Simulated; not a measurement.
Program: an electronic-structure code.

Input:

```yaml
crystal:
  periodic: [false, false, false]
  atoms:
    - { symbol: B, position_ang: [-0.039261, -0.179848, -0.090772] }
    - { symbol: H, position_ang: [-0.068095, -0.591702, 1.052198] }
    - { symbol: C, position_ang: [1.333634, 0.069629, -0.818799] }
    - { symbol: H, position_ang: [1.912715, -0.869062, -0.861394] }
    - { symbol: H, position_ang: [1.242257, 0.462161, -1.844483] }
    - { symbol: H, position_ang: [1.952944, 0.772198, -0.235338] }
    - { symbol: "N", position_ang: [-1.266527, 0.051081, -0.709941] }
    - { symbol: H, position_ang: [-2.154618, -0.109453, -0.253711] }
    - { symbol: H, position_ang: [-1.352849, 0.394895, -1.658559] }
basis:
  gaussian: { orbitals: def2-SVP }
hamiltonian:
  xc: pbe0
md:
  timestep: 0.25
  n_steps: 25
  ensemble: langevin
  temperature: 400.0
  initial_velocities: maxwell_boltzmann
  seed: 710945
  nose_hoover: { tau: 300.0, chain_length: 1 }
```

Command:

```bash
$ dft run input.yaml --threads 1 --pin off --max-ram 2048MiB --backend cpu --events-out ev --progress --plain --runs-dir out
```

Q: Does this input run?

A: The program refused the input.

```
Error: YAML parse error: error: line 20 column 13: unknown variant `langevin`, expected one of nve, nve_milne, nvt_langevin, nvt_nose_hoover, npt_langevin
  --> <input>:20:13
   |
18 |   timestep: 0.25
19 |   n_steps: 25
20 |   ensemble: langevin
   |             ^ unknown variant `langevin`, expected one of nve, nve_milne, nvt_langevin, nvt_nose_hoover, npt_langevin
21 |   temperature: 400.0
22 |   initial_velocities: maxwell_boltzmann
```

Run time: the PBE0/def2-SVP dynamics run behind this (9 atoms in its input) lasted 0.02 s of wall time on one thread of Arm Neoverse V1. The host was shared, so the time is rough. The program was a development build.
